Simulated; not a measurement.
## Scan of HCAl, singlet

Starting geometry (PBE0/def2-TZVP stationary point for this spin, not checked as a minimum):

```yaml
atoms:
  - { symbol: Al, position_ang: [0.0000, 0.0337, 0.6210] }
  - { symbol: C, position_ang: [0.0000, -0.1249, -1.2226] }
  - { symbol: H, position_ang: [0.0000, 0.5868, -2.0559] }
```

From there H3 moves along the line of the two atoms named below, all else staying in place; atoms are numbered as listed. Energies are in kcal/mol, counted from the starting geometry at the same level.

Basis 6-31G. Correlated methods freeze the noble-gas cores. R marks a restricted (for open shells ROHF) determinant. Active spaces: valence = (8e, 9o) chosen from the atoms' valence shells.

Coupled cluster chose its determinant by a search with trial CCSD, here up to 1.20 eV above the lowest Hartree–Fock solution of its kind, and MP2 stands on that determinant too. Runs in a small pair space aren't shown, since their orbitals change along the scan. A value is left out where its run failed or describes another state than the reference as far as symmetry and spin tell, or, spin-broken singlets apart, can't be checked. So is a cluster or MP2 value whose T1 reaches 0.2, or 0.1 on a determinant over 1 eV above the lowest, or whose CCSD ends far below full CI on such a determinant.

Full CI is exact within this basis and frozen core; it isn't the basis-set limit.

| distance C2-H3 (Å) | full CI | unpaired electrons (full CI) | error RMP2 | error RCCSDTQ | error CASSCF (valence space) | error NEVPT2 (valence space) | error NEVPT4(SD) (valence space) | error MRCISD (valence space) |
| --- | --- | --- | --- | --- | --- | --- | --- | --- |
| 0.864 | 36.6 | 0.89 | 0.0 | 0.0 | 0.2 | 0.4 | 0.1 | 0.0 |
| 0.996 | 5.6 | 0.86 | -0.1 | 0.0 | 0.2 | 0.2 | 0.1 | 0.0 |
| 1.096 | 0.0 | 0.84 | 0.0 | 0.0 | 0.0 | 0.0 | 0.0 | 0.0 |
| 1.230 | 4.4 | 0.82 | 0.4 | 0.0 | -0.3 | -0.3 | -0.1 | -0.1 |
| 1.349 | 13.5 | 0.81 | 1.1 | 0.0 | -0.6 | -0.5 | -0.3 | -0.2 |
| 1.486 | 26.1 | 0.82 | 2.2 | 0.0 | -0.8 | -0.7 | -0.4 | -0.3 |
| 1.765 | 50.2 | 0.91 | 6.1 | 0.0 | -1.3 | -0.9 | -0.6 | -0.4 |
| 2.057 | 68.2 | 1.25 | 12.4 | -0.1 | -1.9 | -1.0 | -0.6 | -0.5 |
| 2.433 | 80.1 | 2.01 | 23.1 | -0.2 | -2.7 | -1.1 | -0.7 | -0.6 |
| 2.990 | 84.9 | 2.61 | 35.5 | – | -3.1 | -1.2 | -0.7 | -0.7 |
| 3.711 | 85.9 | 2.74 | – | -0.2* | -3.2 | -1.2 | -0.7 | -0.7 |

An asterisk marks runs whose energy the program itself flagged as in doubt.

Unpaired electrons are Σ n²(2−n)² over natural occupations. Errors are those of relative energies. In total energy the starting point itself misses full CI by: RMP2 36.6, RCCSDTQ 0.1, CASSCF (valence space) 22.1, NEVPT2 (valence space) 6.5, NEVPT4(SD) (valence space) 1.6, MRCISD (valence space) 1.4 kcal/mol.

Spread of the error over the points with a reference, to 3.711 Å (largest less smallest): RCCSDTQ 0.3 (10 of 11 points), MRCISD (valence space) 0.7, NEVPT4(SD) (valence space) 0.8, NEVPT2 (valence space) 1.6, CASSCF (valence space) 3.4, RMP2 35.6 (10 of 11 points) kcal/mol.

Going outwards, the relative energy of NEVPT2 (valence space) first misses by more than 1.0 kcal/mol at 2.433 Å.

Run times: 275 timed runs behind this (inputs of 3 atoms) needed 0.51 s to 4.1 min of wall time each (median 7 s), on one thread of Intel Xeon Platinum 8259CL. Among them: PBE0/6-31G (22 runs), 0.51 to 12 s each; CCSD(T)/6-31G (22 runs), 1.4 to 14 s each; CCSDT(Q)/6-31G (22 runs), 2.4 to 22 s each; PBE/6-31G (11 runs), 6.5 to 19 s each; CCSDTQ/6-31G (22 runs), 13 s to 2.6 min each. Launch command: `dft run in.yaml --threads 1 --pin off --events-out ev --progress --plain --max-ram 2393MiB`. This isn't a like-for-like benchmark. The hosts were shared, so the times are rough. The program was a development build.
